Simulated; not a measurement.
System: fcc Pt. Method: PBEsol (PAW).

Settings: plane-wave cutoff 520 eV, 28×28×28 k mesh, Fermi–Dirac smearing 0.052 eV (set by the program), scalar-relativistic PAW data made under PBE.

Computed at the level's own relaxed cell.

Hill averages of the elastic tensor: K = 287.1 GPa, G = 65.7 GPa. Volume 15.039 Å³/atom, mean atomic mass 195.084 u.

Task: Work out the density, the sound velocities of a polycrystal and the elastic Debye temperature, and Pugh's ratio at this level.

Result: ρ = 1.66054 × 195.084/15.039 = 21.540 g/cm³. v_l = √[(K + 4G/3)/ρ] = 4.171 km/s and v_t = √(G/ρ) = 1.746 km/s. The mean follows from 3/v_m³ = 1/v_l³ + 2/v_t³: v_m = 1.975 km/s. Θ_D = (ħ/k_B) v_m (6π²/V)^(1/3) = 76.38 K Å s/km × 1.975 × 1.5791 Å⁻¹ = 238 K, counting all atoms of the cell. K/G = 4.37, to be set beside Pugh's rough bound of 1.75 between brittle and ductile metals.
